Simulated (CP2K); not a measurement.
# PBE/TZV2P-MOLOPT-PBE-GTH (core potential) run of C4H6O2 (methyl acrylate)

Aim: the energy change on altering one bond length of C4H6O2 (methyl acrylate) at PBE/TZV2P-MOLOPT-PBE-GTH (core potential), from 2 runs. 

The results are computed with CP2K 2026.2.

1 further run of the same task is left out (it didn't finish).

### Step 1. The structure to begin with

The species is C4H6O2 (12 atoms), meant as a singlet with charge 0. SMILES: `C=CC(=O)OC`. The shape is that of a PBE0-D4/def2-TZVP optimisation. This is one conformer, not always the lowest.

Bond lengths: C1–C2 1.325 Å, C2–C3 1.478 Å, C3–O4 1.203 Å, C3–O5 1.341 Å, O5–C6 1.423 Å, C1–H7 1.084 Å, C1–H8 1.083 Å, C2–H9 1.084 Å, C6–H10 1.091 Å, C6–H11 1.088 Å, C6–H12 1.091 Å. Some angles: C1–C2–C3 120.5°, C2–C3–O4 125.8°, C2–C3–O5 110.7°, O4–C3–O5 123.5°, C3–O5–C6 115.1°, C1–C2–H9 122.5°, C3–C2–H9 117.0°, C2–C1–H7 120.1°, C2–C1–H8 121.6°, O5–C6–H10 110.6°.

### Step 2. The energy at PBE/TZV2P-MOLOPT-PBE-GTH (core potential)

Input file mol.inp:

```
&GLOBAL
 PROJECT mol
 RUN_TYPE ENERGY
 PRINT_LEVEL MEDIUM
&END GLOBAL

&FORCE_EVAL
 METHOD QS
 &DFT
  BASIS_SET_FILE_NAME BASIS_MOLOPT_UZH
  POTENTIAL_FILE_NAME POTENTIAL_UZH
  # Quickstep
  &QS
   METHOD GPW
   EPS_DEFAULT 1.0E-10
  &END QS
  # real-space grids
  &MGRID
   CUTOFF 400
   REL_CUTOFF 50
   NGRIDS 4
  &END MGRID
  # isolated system
  &POISSON
   PERIODIC NONE
   POISSON_SOLVER MULTIPOLE
  &END POISSON
  &SCF
   SCF_GUESS ATOMIC
   EPS_SCF 1.0E-06
   MAX_SCF 50
   &OT
    MINIMIZER CG
    PRECONDITIONER FULL_ALL
   &END OT
   &OUTER_SCF
    EPS_SCF 1.0E-06
    MAX_SCF 10
   &END OUTER_SCF
  &END SCF
  # exchange and correlation
  &XC
   &XC_FUNCTIONAL PBE
   &END XC_FUNCTIONAL
  &END XC
  &PRINT
   &MOMENTS
    PERIODIC F
    REFERENCE COM
    MAX_MOMENT 1
   &END MOMENTS
   &MO_CUBES
    NLUMO 3
    NHOMO -1
    WRITE_CUBE F
   &END MO_CUBES
   &HIRSHFELD OFF
   &END HIRSHFELD
  &END PRINT
 &END DFT
 # atoms, cell and kinds
 &SUBSYS
  # vacuum box
  &CELL
   ABC 12.7 11.1 9
   PERIODIC NONE
  &END CELL
  &COORD
   C     -2.188400     1.173500     0.033200
   C     -0.898000     1.068600     0.317400
   C     -0.132300    -0.126500    -0.095900
   O     -0.573100    -1.071600    -0.696400
   O      1.147600    -0.025700     0.290700
   C      1.973000    -1.129800    -0.060300
   H     -2.692500     0.379400    -0.506600
   H     -2.765600     2.041400     0.327700
   H     -0.356100     1.838200     0.854600
   H      1.998300    -1.261200    -1.143100
   H      2.964900    -0.893300     0.318300
   H      1.599100    -2.048400     0.394500
  &END COORD
  &TOPOLOGY
   &CENTER_COORDINATES
   &END CENTER_COORDINATES
  &END TOPOLOGY
  &KIND C
   BASIS_SET TZV2P-MOLOPT-PBE-GTH-q4
   POTENTIAL GTH-PBE-q4
  &END KIND
  &KIND O
   BASIS_SET TZV2P-MOLOPT-PBE-GTH-q6
   POTENTIAL GTH-PBE-q6
  &END KIND
  &KIND H
   BASIS_SET TZV2P-MOLOPT-PBE-GTH-q1
   POTENTIAL GTH-PBE-q1
  &END KIND
 &END SUBSYS
&END FORCE_EVAL
```

Started as:

```bash
$ OMP_NUM_THREADS=1 cp2k.psmp -i mol.inp > mol.out 2>&1
```

What it wrote:

```text
CP2K| version string:                                       CP2K version 2026.2
[...]
 GLOBAL| Method name                                                        CP2K
[...]
 GLOBAL| Run type                                                         ENERGY
[...]
 DFT| Spin restricted Kohn-Sham (RKS) calculation                            RKS
 DFT| Multiplicity                                                             1
[...]
 DFT| Charge                                                                   0
[...]
 FUNCTIONAL| PBE:
 QS| Method:                                                                 GPW
[...]
 QS| Density cutoff [a.u.]:                                                200.0
[...]
 QS| Relative density cutoff [a.u.]:                                        25.0
[...]
                             - Atoms:                                         12
[...]
                             - Spherical basis functions:                    258
[...]
 Number of electrons:                                                         34
[...]
     1 OT CG       0.15E+00    2.8     0.09392444       -55.2104928130 -5.52E+01
[...]
    18 OT CG       0.10E+00    3.6     0.00000054       -58.3469560232 -3.39E-10
  *** SCF run converged in    18 steps ***
[...]
  Overlap energy of the core charge distribution:               0.00000376981368
  Self energy of the core charge distribution:               -144.84802064309343
  Core Hamiltonian energy:                                     43.53078650456175
  Hartree energy:                                              59.09504670644501
  Exchange-correlation energy:                                -16.12477236094924
  Total energy:                                               -58.34695602322225
[...]
                     Mulliken Population Analysis
 #  Atom  Element  Kind  Atomic population                           Net charge
       1     C        1          3.955754                              0.044246
       2     C        1          3.829974                              0.170026
       3     C        1          3.149158                              0.850842
       4     O        2          6.736851                             -0.736851
       5     O        2          6.450763                             -0.450763
       6     C        1          3.716273                              0.283727
       7     H        3          1.026803                             -0.026803
       8     H        3          1.029055                             -0.029055
       9     H        3          1.089274                             -0.089274
      10     H        3          1.011187                             -0.011187
      11     H        3          0.993547                              0.006453
      12     H        3          1.011360                             -0.011360
[...]
  Dipole moment [Debye]
    X=  0.8463780E+00 Y=  0.1082053E+01 Z=  0.7800289E+00  Total=      1.5797593
[...]
 WARNING : did not converge in ot_eigensolver
 number of iterations          299  exceeded maximum
 current gradient / target gradient   4.1825990060741323E-004  /    1.0000000000000001E-005
[...]
 HOMO - LUMO gap [eV] :    4.115584
 ENERGY| Total FORCE_EVAL ( QS ) energy [hartree]            -58.346956023222248
[...]
```

It took 92 s on 1 thread of Arm Neoverse N1, shared host; peak memory 1 GiB.

### Step 3. The distorted shape, same level

Input file gas.inp:

```
&GLOBAL
  PROJECT gas
  RUN_TYPE ENERGY
  PRINT_LEVEL MEDIUM
&END GLOBAL
&FORCE_EVAL
  METHOD QS
  &DFT
    BASIS_SET_FILE_NAME BASIS_MOLOPT_UZH
    POTENTIAL_FILE_NAME POTENTIAL_UZH
    &QS
      METHOD GPW
      EPS_DEFAULT 1.0E-10
    &END QS
    &MGRID
      CUTOFF 400
      REL_CUTOFF 50
      NGRIDS 4
    &END MGRID
    &POISSON
      PERIODIC NONE
      POISSON_SOLVER MULTIPOLE
    &END POISSON
    &SCF
      SCF_GUESS ATOMIC
      EPS_SCF 1.0E-06
      MAX_SCF 40
      &OT
        MINIMIZER CG
        PRECONDITIONER FULL_SINGLE_INVERSE
      &END OT
      &OUTER_SCF
        EPS_SCF 1.0E-06
        MAX_SCF 10
      &END OUTER_SCF
    &END SCF
    &XC
      &XC_FUNCTIONAL PBE
      &END XC_FUNCTIONAL
    &END XC
    &PRINT
      &MOMENTS
        PERIODIC F
        REFERENCE COM
        MAX_MOMENT 1
      &END MOMENTS
      &MO_CUBES
        NLUMO 3
        NHOMO -1
        WRITE_CUBE F
      &END MO_CUBES
      &HIRSHFELD OFF
      &END HIRSHFELD
    &END PRINT
  &END DFT
  &SUBSYS
    &CELL
      ABC 12.7 11.1 9
      PERIODIC NONE
    &END CELL
    &COORD
      C     -2.122274     1.315277     0.123283
      C     -0.831874     1.210377     0.407483
      C     -0.066174     0.015277    -0.005817
      O     -0.573100    -1.071600    -0.696400
      O      1.213726     0.116077     0.380783
      C      2.039126    -0.988023     0.029783
      H     -2.626374     0.521177    -0.416517
      H     -2.699474     2.183177     0.417783
      H     -0.289974     1.979977     0.944683
      H      2.064426    -1.119423    -1.053017
      H      3.031026    -0.751523     0.408383
      H      1.665226    -1.906623     0.484583
    &END COORD
    &TOPOLOGY
      &CENTER_COORDINATES
      &END CENTER_COORDINATES
    &END TOPOLOGY
    &KIND C
      BASIS_SET TZV2P-MOLOPT-PBE-GTH-q4
      POTENTIAL GTH-PBE-q4
    &END KIND
    &KIND O
      BASIS_SET TZV2P-MOLOPT-PBE-GTH-q6
      POTENTIAL GTH-PBE-q6
    &END KIND
    &KIND H
      BASIS_SET TZV2P-MOLOPT-PBE-GTH-q1
      POTENTIAL GTH-PBE-q1
    &END KIND
  &END SUBSYS
&END FORCE_EVAL
```

Started as:

```bash
$ OMP_NUM_THREADS=1 cp2k.psmp -i gas.inp > gas.out 2>&1
```

What it wrote, cut to the lines that bear on the results:

```text
CP2K| version string:                                       CP2K version 2026.2
[...]
 GLOBAL| Method name                                                        CP2K
[...]
 GLOBAL| Run type                                                         ENERGY
[...]
 DFT| Spin restricted Kohn-Sham (RKS) calculation                            RKS
 DFT| Multiplicity                                                             1
[...]
 DFT| Charge                                                                   0
[...]
 FUNCTIONAL| PBE:
 QS| Method:                                                                 GPW
[...]
 QS| Density cutoff [a.u.]:                                                200.0
[...]
 QS| Relative density cutoff [a.u.]:                                        25.0
[...]
                             - Atoms:                                         12
[...]
                             - Spherical basis functions:                    258
[...]
 Number of electrons:                                                         34
[...]
     1 OT CG       0.80E-01    2.8     0.08899583       -55.2850298768 -5.53E+01
[...]
    26 OT CG       0.12E+00    3.0     0.00000079       -58.3244581457 -3.05E-10
  *** SCF run converged in    26 steps ***
[...]
  Overlap energy of the core charge distribution:               0.00000322856948
  Self energy of the core charge distribution:               -144.84802064309343
  Core Hamiltonian energy:                                     43.03448784790037
  Hartree energy:                                              59.48534374499317
  Exchange-correlation energy:                                -15.99627232404693
  Total energy:                                               -58.32445814567735
[...]
                     Mulliken Population Analysis
 #  Atom  Element  Kind  Atomic population                           Net charge
       1     C        1          3.936936                              0.063064
       2     C        1          3.827573                              0.172427
       3     C        1          3.256280                              0.743720
       4     O        2          6.693041                             -0.693041
[...]
  Dipole moment [Debye]
    X=  0.1172150E+01 Y=  0.1698736E+01 Z=  0.1185523E+01  Total=      2.3801479
[...]
 HOMO - LUMO gap [eV] :    3.201264
 ENERGY| Total FORCE_EVAL ( QS ) energy [hartree]            -58.324458145677355
[...]
```

Wall time 2.2 min (1 thread of Arm Neoverse N1, shared host); peak memory 1 GiB.

### Step 4. Summary of results

Level: PBE/TZV2P-MOLOPT-PBE-GTH (core potential).

```
                                                         quantity         value
                                        first shape: total energy  -58.34696 Eh
                                       first shape: dipole moment        1.58 D
                                         first shape: HOMO energy      -6.40 eV
                                         first shape: LUMO energy      -2.29 eV
                                       first shape: HOMO–LUMO gap       4.12 eV
                                    distorted shape: total energy  -58.32446 Eh
                                   distorted shape: dipole moment        2.38 D
                                     distorted shape: HOMO energy      -5.96 eV
                                     distorted shape: LUMO energy      -2.76 eV
                                   distorted shape: HOMO–LUMO gap       3.20 eV
energy change with the C3–O4 bond stretched from 1.203 to 1.384 Å      0.612 eV
```

In words: With the C3–O4 bond stretched from 1.203 to 1.384 Å the energy rises by 0.61 eV (14.1 kcal/mol). The first shape isn't relaxed at this level, so the change isn't measured from a minimum.
